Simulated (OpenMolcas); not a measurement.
# AlSiH4Cl (SMILES [SiH3][AlH][Cl]): a chain of runs

We compute a series of 18 runs (HF/ANO-RCC-MB, CASSCF(6,6)/ANO-RCC-VDZ, CASPT2[IPEA 0](6,6)/ANO-RCC-VDZ, MC-PDFT[tOPBE](6,6)/ANO-RCC-VDZ, PC-NEVPT2(6,6)/ANO-RCC-VDZ, MC-PDFT[tPBE](6,6)/ANO-RCC-VDZ, CASPT2(6,6)/ANO-RCC-VDZ, RASPT2(6,10)/ANO-RCC-VDZ) of AlClH4Si. 

The results are computed with OpenMolcas 26.06.

1 further run of the same task is left out (it didn't finish).

## (1) The structure to begin with

AlSiH4Cl: 7 atoms, total charge 0, spin state singlet. As SMILES, `[SiH3][AlH][Cl]`. The shape is that of a PBE0-D4/def2-TZVP optimisation.

Bond lengths: Si1–Al2 2.446 Å, Al2–Cl3 2.104 Å, Si1–H4 1.490 Å, Si1–H5 1.490 Å, Si1–H6 1.489 Å, Al2–H7 1.581 Å. Angles: Si1–Al2–Cl3 116.2°, Si1–Al2–H7 127.5°, Cl3–Al2–H7 116.3°, Al2–Si1–H4 110.2°, Al2–Si1–H5 110.2°, Al2–Si1–H6 112.2°, H4–Si1–H5 107.8°, H4–Si1–H6 108.2°, H5–Si1–H6 108.1°.

## (2) The energy at HF/ANO-RCC-MB (DKH2) (run 1)

step1.input

```
&GATEWAY
  Coord
  7
  angstrom
  Si      -0.861200       0.582500      -0.311200
  Al       1.094800      -0.612400       0.543100
  Cl       1.783400      -2.223100      -0.622900
  H       -2.012700      -0.351800      -0.455300
  H       -0.567600       1.154700      -1.655100
  H       -1.276600       1.696100       0.586300
  H        1.901100      -0.314000       1.869500
  Basis
  ANO-RCC-MB
  Group
  NoSym

&SEWARD

&SCF
  PrOrbitals
  1

&LOCALISATION
  Occupied
  Freeze
  Pipek-Mezey

&LOCALISATION
  FileOrb
  $Project.LocOrb
  Virtual
  Pipek-Mezey
```

The run is started by

```bash
$ export MOLCAS_MEM=1860
$ pymolcas step1.input > step1.log
```

The program printed, shortened:

```text
--- Start Module: gateway ---
[...]
--- Stop Module: gateway /rc=_RC_ALL_IS_WELL_ ---
[...]
      Basis functions           31
[...]
       Convergence after   8 Iterations
[...]
::    Total SCF energy                               -995.0589397640
[...]
      Total spin, S                                     0.0000000000
[...]
      Total electronic charge=   48.000000
      Total            charge=   -0.000000
[...]
      Dipole Moment (debye):
      Origin of the operator (angstrom)=    0.7007   -0.8064   -0.1648
                   X= -5.4241E-01               Y=  1.6054E+00               Z=  1.3339E+00           Total=  2.1566E+00
      Quadrupole Moment (debye*angstrom):
[...]
--- Start Module: localisation ---
[...]
--- Stop Module: localisation /rc=_RC_ALL_IS_WELL_ ---
--- Start Module: localisation ---
[...]
--- Stop Module: localisation /rc=_RC_ALL_IS_WELL_ ---
[...]
```

Wall time 3.9 s (1 thread of Intel Xeon Platinum 8259CL at 2.50GHz (Skylake/Cascade Lake), shared host); peak memory 0.41 GiB.

## (3) The vertical excitations at CASSCF(6,6)/ANO-RCC-VDZ (DKH2, 3 states averaged) (run 2)

step2.input

```
&GATEWAY
  Coord
  7
  angstrom
  Si      -0.861200       0.582500      -0.311200
  Al       1.094800      -0.612400       0.543100
  Cl       1.783400      -2.223100      -0.622900
  H       -2.012700      -0.351800      -0.455300
  H       -0.567600       1.154700      -1.655100
  H       -1.276600       1.696100       0.586300
  H        1.901100      -0.314000       1.869500
  Basis=ANO-RCC-MB
  Group=NoSym

&SEWARD

&RASSCF
  FileOrb=$CurrDir/step1.LocOrb
  Alter=3
  1 19 23
  1 21 24
  1 25 28
  Spin=1
  Nactel=6 0 0
  Inactive=21
  Ras2=6
  CIRoot=3 3 1
  OrbListing=Nothing
>>> COPY $Project.RunFile RUNFIL1
>>> COPY $Project.RasOrb INPORB

&GATEWAY
  Coord
  7
  angstrom
  Si      -0.861200       0.582500      -0.311200
  Al       1.094800      -0.612400       0.543100
  Cl       1.783400      -2.223100      -0.622900
  H       -2.012700      -0.351800      -0.455300
  H       -0.567600       1.154700      -1.655100
  H       -1.276600       1.696100       0.586300
  H        1.901100      -0.314000       1.869500
  Basis=ANO-RCC-VDZ
  Group=NoSym

&SEWARD
>>> COPY $Project.RunFile RUNFIL2

&EXPBAS

&RASSCF
  FileOrb=$Project.ExpOrb
  Spin=1
  Nactel=6 0 0
  Inactive=21
  Ras2=6
  CIRoot=3 3 1
  OrbListing=Nothing
  OrbAppear=Compact
```

The run is started by

```bash
$ export MOLCAS_MEM=1860
$ pymolcas step2.input > step2.log
```

The program printed, shortened:

```text
--- Start Module: gateway ---
[...]
      Basis functions           31
[...]
      Number of active orbitals                  6
[...]
      Spin quantum number                      0.0
[...]
      Active orbitals                            6
[...]
      Number of CSFs                           175
[...]
      Number of root(s) required                 3
[...]
      Convergence after 69 iterations
[...]
      printout of CI-coefficients larger than  0.05 for root  1
      energy=    -995.072379
      conf/sym  111111     Coeff  Weight
             1  222000  -0.98918 0.97848
            29  202200   0.09031 0.00816
            46  022002   0.06325 0.00400
[...]
      Natural orbitals and occupation numbers for root  1
      sym 1:   1.985558   1.972906   1.999925   0.026756   0.000739   0.014116
      Natural orbitals and occupation numbers for root  2
      sym 1:   1.001726   1.972030   1.983871   0.027337   1.000000   0.015036
      Natural orbitals and occupation numbers for root  3
      sym 1:   1.966763   1.975192   1.008029   0.029574   1.000000   0.020443
      ************************************************************************************************************************
      *                                                    Final results                                                     *
[...]
::    RASSCF root number  1 Total energy:   -995.07237877
::    RASSCF root number  2 Total energy:   -994.88874889
::    RASSCF root number  3 Total energy:   -994.83482782
[...]
      Basis functions           47
[...]
      Convergence after 22 iterations
[...]
      Natural orbitals and occupation numbers for root  1
      sym 1:   1.983406   1.974514   1.999910   0.025960   0.001415   0.014795
      Natural orbitals and occupation numbers for root  2
      sym 1:   1.001208   1.973399   1.988528   0.025691   0.999991   0.011183
      Natural orbitals and occupation numbers for root  3
      sym 1:   1.969810   1.975874   1.006366   0.028231   0.999999   0.019720
      ************************************************************************************************************************
      *                                                    Final results                                                     *
[...]
::    RASSCF root number  1 Total energy:   -995.13533240
::    RASSCF root number  2 Total energy:   -994.95369063
::    RASSCF root number  3 Total energy:   -994.88885713
[...]
```

Wall time 17 s (1 thread of Intel Xeon Platinum 8259CL at 2.50GHz (Skylake/Cascade Lake), shared host); peak memory 0.41 GiB.

The roots found:

| excited state | energy (eV) |
| --- | --- |
| 1 | 4.943 |
| 2 | 6.707 |

Runs 3 to 16 aren't shown in full; the table further down has their settings and results.

## (4) The excited states at CASPT2[IPEA 0](6,6)/ANO-RCC-VDZ (DKH2, ipea shift 0 Eh, pt2 variant XMS, 3 states averaged) (run 17)

step17.input

```
&gateway
coord
7
angstrom
Si      -0.861200       0.582500      -0.311200
Al       1.094800      -0.612400       0.543100
Cl       1.783400      -2.223100      -0.622900
H       -2.012700      -0.351800      -0.455300
H       -0.567600       1.154700      -1.655100
H       -1.276600       1.696100       0.586300
H        1.901100      -0.314000       1.869500
basis=ANO-RCC-VDZ
group=NoSym
&seward
&rasscf
fileorb=$CurrDir/step2.RasOrb
spin=1
nactel=6 0 0
inactive=21
ras2=6
ciroot=3 3 1
orblisting=Nothing
orbappear=Compact
&caspt2
xmultistate=all
ipea=0
```

The run is started by

```bash
$ export MOLCAS_MEM=1860
$ pymolcas step17.input > step17.log
```

The program printed, shortened:

```text
--- Start Module: gateway ---
[...]
--- Stop Module: gateway /rc=_RC_ALL_IS_WELL_ ---
[...]
      Basis functions           47
[...]
--- Start Module: rasscf ---
[...]
      Number of active orbitals                  6
[...]
      Spin quantum number                      0.0
[...]
      Active orbitals                            6
[...]
      Number of CSFs                           175
[...]
      Number of root(s) required                 3
[...]
      Convergence after  4 iterations
[...]
      printout of CI-coefficients larger than  0.05 for root  1
      energy=    -995.135333
      conf/sym  111111     Coeff  Weight
             1  222000  -0.98889 0.97791
            29  202200   0.08140 0.00663
            32  202u0d   0.05575 0.00311
            46  022002   0.05589 0.00312
[...]
      Natural orbitals and occupation numbers for root  1
      sym 1:   1.983406   1.974514   1.999910   0.025960   0.001415   0.014795
      Natural orbitals and occupation numbers for root  2
      sym 1:   1.001208   1.973399   1.988530   0.025690   0.999991   0.011181
      Natural orbitals and occupation numbers for root  3
      sym 1:   1.969810   1.975875   1.006365   0.028231   0.999999   0.019720
      ************************************************************************************************************************
      *                                                    Final results                                                     *
[...]
::    RASSCF root number  1 Total energy:   -995.13533253
::    RASSCF root number  2 Total energy:   -994.95368979
::    RASSCF root number  3 Total energy:   -994.88885784
[...]
      Total electronic charge=   48.000000
      Total            charge=   -0.000000
[...]
      Dipole Moment (debye):
      Origin of the operator (angstrom)=    0.7007   -0.8064   -0.1648
                   X=  3.4909E-01               Y= -1.9562E+00               Z= -1.9943E+00           Total=  2.8153E+00
      Quadrupole Moment (debye*angstrom):
[...]
--- Stop Module: rasscf /rc=_RC_ALL_IS_WELL_ ---
[...]
--- Start Module: caspt2 ---
[...]
      Reference weight:           0.88928
[...]
::    XMS-CASPT2 Root  1     Total energy:   -995.29343989
::    XMS-CASPT2 Root  2     Total energy:   -995.13139843
::    XMS-CASPT2 Root  3     Total energy:   -995.07161626
[...]
--- Stop Module: caspt2 /rc=_RC_ALL_IS_WELL_ ---
[...]
```

Run time: 6.9 s. Hardware: 1 thread of Intel Xeon Platinum 8259CL at 2.50GHz (Skylake/Cascade Lake), shared host; peak memory 0.42 GiB.

The roots found:

| excited state | energy (eV) |
| --- | --- |
| 1 | 4.409 |
| 2 | 6.036 |

(Part 1 of 2 ends here.)
